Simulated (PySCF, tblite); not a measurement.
Parent: `[CH2:1][CH:2]=[CH2:3]` (doublet state) with H–C1–C2–C3 180° and 0°, C3H5.

The geometries are computed with GFN2-xTB (gas phase). Open shells are treated by occupation alone. One conformer each, not checked by frequencies here.

```
coordinate of the parent    value
                   C1–C2  1.372 Å
                   C2=C3  1.372 Å
                C1–C2–C3   124.3°
```

How does the shared frame change in `[CH2:1]/[CH:2]=[CH:3]\[CH:4]([CH3:5])[CH3:6]` (doublet state) with H–C1–C2–C3 0° and 180°, C2–C3–C4–C5 -112°, C6H11? Atoms pair as C1 = C1, C2 = C2, C3 = C3 (parent first).

| parent | relative | value in the relative | change |
| --- | --- | --- | --- |
| C1–C2 | C1–C2 | 1.369 Å | -0.003 |
| C2=C3 | C2=C3 | 1.381 Å | +0.009 |
| C1–C2–C3 | C1–C2–C3 | 127.2° | +2.9 |

Of the parent's bonds, C2–C3 changes most (+0.009 Å). Bonds of the relative outside the shared frame: C3–C4 1.490, C4–C5 1.535, C4–C6 1.533 Å.

How does the shared frame change in `[CH2:1]/[CH:2]=[CH:3]\[CH2:4][CH:5]=[CH2:6]` (doublet state) with H–C1–C2–C3 180° and 0°, C2–C3–C4–C5 -90°, C3–C4–C5–C6 -113°, C6H9? Atoms pair as C1 = C4, C2 = C5, C3 = C6 (parent first).

| parent | relative | value in the relative | change |
| --- | --- | --- | --- |
| C1–C2 | C4–C5 | 1.505 Å | +0.133 |
| C2=C3 | C5=C6 | 1.319 Å | -0.053 |
| C1–C2–C3 | C4–C5–C6 | 124.4° | +0.1 |

Of the parent's bonds, C1–C2 changes most (+0.133 Å). Bonds of the relative outside the shared frame: C1–C2 1.368, C2=C3 1.382, C3–C4 1.491 Å. Point group C2v → C1.

How does the shared frame change in `[CH2:1]/[CH:2]=[CH:3]/[CH2:4][Cl:5]` (doublet state) with H–C1–C2–C3 1° and 180°, C2–C3–C4–Cl5 99°, C4H6Cl? Atoms pair as C1 = C1, C2 = C2, C3 = C3 (parent first).

| parent | relative | value in the relative | change |
| --- | --- | --- | --- |
| C1–C2 | C1–C2 | 1.365 Å | -0.007 |
| C2=C3 | C2=C3 | 1.384 Å | +0.012 |
| C1–C2–C3 | C1–C2–C3 | 124.2° | -0.1 |

Of the parent's bonds, C2–C3 changes most (+0.012 Å). Bonds of the relative outside the shared frame: C3–C4 1.463, C4–Cl5 1.838 Å. Point group C2v → C1.

Run times: 4 timed runs behind this (inputs of 8 to 17 atoms) took 0.04 to 42 s of wall time each, on one thread of various AMD EPYC, Arm Neoverse and Intel Xeon processors (where recorded). Some hosts were shared with other jobs.
